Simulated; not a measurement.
A nudged elastic band was laid between two geometries of AlH5O2 (8 atoms, charge 0, multiplicity 1).

Level of theory: RKS PBE0-D4/def2-SVP.

```
movable images  : 7
climbing image  : yes
spring          : 5.0 eV/Å²
optimiser       : quadratic models (default)
start path      : through a guess of the saddle point
force threshold : 0.05 eV/Å
iteration limit : 60
end points      : relaxed
```

First end point:

```xyz
8
Properties=species:S:1:pos:R:3
Al -0.204 -0.107 0.234
H -0.476 -0.944 1.566
O 1.488 0.106 -0.220
H 1.905 -0.173 -1.035
H -1.281 -0.021 -0.935
O 0.086 1.723 1.002
H 1.013 1.672 0.664
H 0.133 1.761 1.967
```

Last end point:

```xyz
8
Properties=species:S:1:pos:R:3
Al 0.098 0.620 -0.171
H -0.193 -0.569 1.960
O 1.615 -0.110 -0.438
H 1.775 -0.909 -0.940
H -1.257 0.027 -0.713
O 0.061 2.153 0.573
H 0.841 2.628 0.863
H -0.277 0.176 2.109
```

Problem. Which bonds break or form, and what moves?

Solution. Bonds broken: Al1–H2, O6–H8. Bonds formed: H2–H8. AlH5O2 becomes AlH3O2 + H2.

Problem. What energy profile does the band end with?

Solution. The run converged. The highest image is number 4 of 0 to 8, 0.72 eV above the first end and 0.81 eV above the last; the last end lies 0.09 eV below the first. A vibrational analysis at the climbing image gives one clearly imaginary mode, 1168i cm⁻¹: a first-order saddle point. The orbitals stay closed-shell, which can raise the energy where a bond breaks towards radicals; this wasn't checked here.

```json
{"image": "0", "path coordinate (Å)": "0.00", "energy (eV)": "0.00", "Al1–H2 (Å)": "1.60", "O6–H8 (Å)": "0.97", "H2–H8 (Å)": "2.80"}
{"image": "1", "path coordinate (Å)": "0.46", "energy (eV)": "0.04", "Al1–H2 (Å)": "1.60", "O6–H8 (Å)": "0.97", "H2–H8 (Å)": "2.50"}
{"image": "2", "path coordinate (Å)": "0.91", "energy (eV)": "0.13", "Al1–H2 (Å)": "1.61", "O6–H8 (Å)": "0.97", "H2–H8 (Å)": "2.10"}
{"image": "3", "path coordinate (Å)": "1.37", "energy (eV)": "0.33", "Al1–H2 (Å)": "1.65", "O6–H8 (Å)": "1.00", "H2–H8 (Å)": "1.59"}
{"image": "4", "path coordinate (Å)": "1.82", "energy (eV)": "0.72", "Al1–H2 (Å)": "1.79", "O6–H8 (Å)": "1.24", "H2–H8 (Å)": "1.06"}
{"image": "5", "path coordinate (Å)": "2.16", "energy (eV)": "0.37", "Al1–H2 (Å)": "1.96", "O6–H8 (Å)": "1.60", "H2–H8 (Å)": "0.84"}
{"image": "6", "path coordinate (Å)": "2.50", "energy (eV)": "0.04", "Al1–H2 (Å)": "2.18", "O6–H8 (Å)": "1.96", "H2–H8 (Å)": "0.78"}
{"image": "7", "path coordinate (Å)": "2.83", "energy (eV)": "-0.07", "Al1–H2 (Å)": "2.37", "O6–H8 (Å)": "2.26", "H2–H8 (Å)": "0.77"}
{"image": "8", "path coordinate (Å)": "3.17", "energy (eV)": "-0.09", "Al1–H2 (Å)": "2.46", "O6–H8 (Å)": "2.53", "H2–H8 (Å)": "0.76"}
```

Problem. What is the geometry of the highest image?

Solution. 
```xyz
8
Properties=species:S:1:pos:R:3
Al -0.010 0.234 0.027
H -0.261 -0.276 1.720
O 1.604 -0.063 -0.447
H 1.905 -0.629 -1.158
H -1.271 -0.057 -0.875
O -0.008 1.790 1.045
H 0.832 2.246 1.184
H -0.129 0.772 1.747
```

Problem. What are the harmonic wavenumbers there?

Solution. 1168i, 187, 263, 386, 479, 531, 579, 637, 728, 764, 871, 1026, 1411, 1755, 1918, 1980, 3874, 4004 cm⁻¹.

Run time: 2.6 min on 1 thread of Arm Neoverse V2, on a shared host, peak memory 0.13 GiB.
